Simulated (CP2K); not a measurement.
**BH2F (SMILES BF) at B3LYP/6-31G(d) (spherical functions)**

What is the vertical ionisation energy of BH2F at B3LYP/6-31G* (spherical functions)? 

The calculation is run with CP2K 2026.2.

### 1 Starting point

The species is BH2F (4 atoms), meant as a singlet with charge 0. SMILES: `BF`. The shape is that of a PBE0-D4/def2-TZVP optimisation.

Bond lengths: B1–F2 1.317 Å, B1–H3 1.197 Å, B1–H4 1.198 Å. Angles: F2–B1–H3 117.8°, F2–B1–H4 117.8°, H3–B1–H4 124.4°.

### 2 A single-point energy at B3LYP/6-31G(d) (spherical functions)

Input file mol.inp:

```
&global
 project_name mol
 run_type ENERGY
 print_level MEDIUM
&end global
&force_eval
 method QUICKSTEP
 &dft
  basis_set_file_name ./6_31gs.basis
  potential_file_name POTENTIAL
  ! Quickstep
  &qs
   method GAPW
   eps_default 1.0E-10
  &end qs
  ! plane-wave cutoff in Ry
  &mgrid
   cutoff 280
   rel_cutoff 50
   ngrids 4
  &end mgrid
  &poisson
   periodic NONE
   poisson_solver MULTIPOLE
  &end poisson
  &scf
   scf_guess ATOMIC
   eps_scf 1.0E-07
   max_scf 150
   added_mos 3
   &diagonalization
    algorithm STANDARD
   &end diagonalization
   &mixing
    method DIRECT_P_MIXING
    alpha 0.4
   &end mixing
  &end scf
  ! functional
  &xc
   &xc_functional
    &hyb_gga_xc_b3lyp
    &end hyb_gga_xc_b3lyp
   &end xc_functional
   &hf
    fraction 0.2
    &screening
     eps_schwarz 1.0E-10
    &end screening
    &memory
     max_memory 1050
    &end memory
   &end hf
  &end xc
  ! extra output
  &print
   &moments
    periodic F
    reference COM
    max_moment 1
   &end moments
   &mo ON
    energies T
    occupation_numbers T
    ndigits 6
    &each
     qs_scf 0
    &end each
    add_last NUMERIC
   &end mo
   &lowdin ON
   &end lowdin
   &hirshfeld OFF
   &end hirshfeld
  &end print
 &end dft
 &subsys
  &cell
   abc 9.1 8.5 8.5
   periodic NONE
  &end cell
  &coord
   B      4.498350     4.125750     4.307050
   F      5.586850     3.833050     4.987750
   H      3.513150     3.480650     4.524050
   H      4.559850     5.019350     3.512250
  &end coord
  &kind B
   basis_set 6-31Gs
   potential ALL
   lebedev_grid 194
   radial_grid 100
  &end kind
  &kind F
   basis_set 6-31Gs
   potential ALL
   lebedev_grid 194
   radial_grid 100
  &end kind
  &kind H
   basis_set 6-31Gs
   potential ALL
   lebedev_grid 194
   radial_grid 100
  &end kind
 &end subsys
&end force_eval
```

On the command line:

```sh
$ OMP_NUM_THREADS=1 cp2k.psmp mol.inp > mol.out
```

What it wrote:

```text
CP2K| version string:                                       CP2K version 2026.2
[...]
 GLOBAL| Method name                                                        CP2K
[...]
 GLOBAL| Run type                                                         ENERGY
[...]
 DFT| Spin restricted Kohn-Sham (RKS) calculation                            RKS
 DFT| Multiplicity                                                             1
[...]
 DFT| Charge                                                                   0
[...]
 FUNCTIONAL| HYB_GGA_XC_B3LYP:
[...]
 QS| Method:                                                                GAPW
[...]
 QS| Density cutoff [a.u.]:                                                140.0
[...]
 QS| Relative density cutoff [a.u.]:                                        25.0
[...]
                             - Atoms:                                          4
[...]
                             - Spherical basis functions:                     32
[...]
 Number of electrons:                                                         16
[...]
     1 P_Mix/Diag. 0.40E+00    1.2     0.77190475      -125.9686238738 -1.26E+02
[...]
    13 DIIS/Diag.  0.19E-06    0.6     0.00000008      -125.9256989320 -1.19E-12
  *** SCF run converged in    13 steps ***
[...]
  Overlap energy of the core charge distribution:               0.00001510942746
  Self energy of the core charge distribution:               -123.63667541134389
  Core Hamiltonian energy:                                    -10.06386979707080
  Hartree energy:                                              28.41890862104435
  Exchange-correlation energy:                                 -4.43811983299606
  Hartree-Fock Exchange energy:                                -2.93725075278685
[...]
                     Mulliken Population Analysis
 #  Atom  Element  Kind  Atomic population                           Net charge
       1     B        1          4.678205                              0.321795
       2     F        2          9.215469                             -0.215469
       3     H        3          1.052974                             -0.052974
       4     H        3          1.053352                             -0.053352
 # Total charge                             16.000000                 -0.000000
[...]
  Dipole moment [Debye]
    X= -0.3891464E+00 Y=  0.1048533E+00 Z= -0.2438512E+00  Total=      0.4710547
 ENERGY| Total FORCE_EVAL ( QS ) energy [hartree]           -125.925698932019046
[...]
```

Wall time 9.6 s (1 thread of Arm Neoverse V2, shared host); peak memory 0.44 GiB.

### 3 The doublet cation at the same level

Input file run.inp:

```
&FORCE_EVAL
  METHOD QUICKSTEP
  &DFT
    BASIS_SET_FILE_NAME ./6_31gs.basis
    POTENTIAL_FILE_NAME POTENTIAL
    CHARGE 1
    MULTIPLICITY 2
    UKS T
    &QS
      METHOD GAPW
      EPS_DEFAULT 1.0E-10
    &END
    &MGRID
      CUTOFF 280
      REL_CUTOFF 50
      NGRIDS 4
    &END
    &POISSON
      PERIODIC NONE
      POISSON_SOLVER MULTIPOLE
    &END
    &SCF
      SCF_GUESS ATOMIC
      EPS_SCF 1.0E-07
      MAX_SCF 150
      ADDED_MOS 3
      &DIAGONALIZATION
        ALGORITHM STANDARD
      &END
      &MIXING
        METHOD DIRECT_P_MIXING
        ALPHA 0.4
      &END
    &END
    &XC
      &XC_FUNCTIONAL
        &HYB_GGA_XC_B3LYP
        &END
      &END
      &HF
        FRACTION 0.2
        &SCREENING
          EPS_SCHWARZ 1.0E-10
          SCREEN_ON_INITIAL_P F
        &END
        &INTERACTION_POTENTIAL
          POTENTIAL_TYPE COULOMB
        &END
        &MEMORY
          MAX_MEMORY 1050
        &END
      &END
    &END
    &PRINT
      &MOMENTS
        PERIODIC F
        REFERENCE COM
        MAX_MOMENT 1
      &END
      &MO ON
        ENERGIES T
        OCCUPATION_NUMBERS T
        NDIGITS 6
        &EACH
          QS_SCF 0
        &END
        ADD_LAST NUMERIC
      &END
      &LOWDIN ON
      &END
      &HIRSHFELD OFF
      &END
      &MO_MOLDEN ON
        NDIGITS 8
      &END
    &END
  &END
  &SUBSYS
    &CELL
      ABC [angstrom] 9.1 8.5 8.5
      PERIODIC NONE
    &END
    &COORD
      UNIT bohr
      B     -0.0515895    -0.0075589    -0.0582036
      F      2.0053774    -0.5606817     1.2281330
      H     -1.9133477    -1.2266212     0.3518670
      H      0.0646286     1.6811004    -1.5601579
    &END
    &TOPOLOGY
      &CENTER_COORDINATES
      &END
    &END
    &KIND B
      BASIS_SET 6-31Gs
      POTENTIAL ALL
      LEBEDEV_GRID 194
      RADIAL_GRID 100
    &END
    &KIND F
      BASIS_SET 6-31Gs
      POTENTIAL ALL
      LEBEDEV_GRID 194
      RADIAL_GRID 100
    &END
    &KIND H
      BASIS_SET 6-31Gs
      POTENTIAL ALL
      LEBEDEV_GRID 194
      RADIAL_GRID 100
    &END
  &END
&END

&GLOBAL
  PROJECT run
  RUN_TYPE ENERGY
  PRINT_LEVEL MEDIUM
&END
```

On the command line:

```sh
$ OMP_NUM_THREADS=1 cp2k.psmp -i run.inp -o run.out
```

What it wrote:

```text
CP2K| version string:                                       CP2K version 2026.2
[...]
 GLOBAL| Method name                                                        CP2K
[...]
 GLOBAL| Run type                                                         ENERGY
[...]
 DFT| Spin unrestricted (spin-polarized) Kohn-Sham calculation               UKS
 DFT| Multiplicity                                                             2
[...]
 DFT| Charge                                                                   1
[...]
 FUNCTIONAL| HYB_GGA_XC_B3LYP:
[...]
 QS| Method:                                                                GAPW
[...]
 QS| Density cutoff [a.u.]:                                                140.0
[...]
 QS| Relative density cutoff [a.u.]:                                        25.0
[...]
                             - Atoms:                                          4
[...]
                             - Spherical basis functions:                     32
[...]
 Number of electrons:                                                          8
[...]
     1 P_Mix/Diag. 0.40E+00    1.7     0.38752491      -121.1941390948 -1.21E+02
[...]
    15 DIIS/Diag.  0.28E-06    1.1     0.00000006      -125.4730470561 -2.10E-12
  *** SCF run converged in    15 steps ***
[...]
  Overlap energy of the core charge distribution:               0.00001510942714
  Self energy of the core charge distribution:               -123.63667541134389
  Core Hamiltonian energy:                                    -10.59898885851252
  Hartree energy:                                              29.09794888494683
  Exchange-correlation energy:                                 -4.13628193709260
  Hartree-Fock Exchange energy:                                -2.85368648553749
[...]
  Ideal and single determinant S**2 :                    0.750000       0.756096
[...]
                     Mulliken Population Analysis
 #  Atom  Element  Kind  Atomic population (alpha,beta) Net charge  Spin moment
       1     B        1         2.345294     2.235882     0.418824     0.109412
       2     F        2         4.634071     4.337567     0.028362     0.296504
       3     H        3         0.510042     0.213073     0.276884     0.296969
       4     H        3         0.510593     0.213477     0.275930     0.297116
 # Total charge and spin        8.000000     7.000000     1.000000     1.000000
[...]
  Dipole moment [Debye]
    X= -0.3381535E+01 Y=  0.9110091E+00 Z= -0.2116683E+01  Total=      4.0920736
 ENERGY| Total FORCE_EVAL ( QS ) energy [hartree]           -125.473047056105699
[...]
```

Wall time 18 s (1 thread of Arm Neoverse V2, shared host); peak memory 0.53 GiB.

### 4 Results

Level: B3LYP/6-31G* (spherical functions).

```
                                          quantity          value
                        singlet BH2F: total energy  -125.92570 Eh
                       singlet BH2F: dipole moment         0.47 D
                         singlet BH2F: HOMO energy       -8.85 eV
                         singlet BH2F: LUMO energy       -0.86 eV
                       singlet BH2F: HOMO–LUMO gap        7.99 eV
                      doublet cation: total energy  -125.47305 Eh
doublet cation: HOMO energy (highest over α and β)      -19.52 eV
 doublet cation: LUMO energy (lowest over α and β)      -15.78 eV
                              doublet cation: ⟨S²⟩          0.756
vertical ionisation energy (to the doublet cation)      12.317 eV
```

The vertical ionisation energy comes to 12.32 eV (284 kcal/mol). −ε(HOMO) before ionisation, 8.85 eV, is 3.47 eV below this ionisation energy.
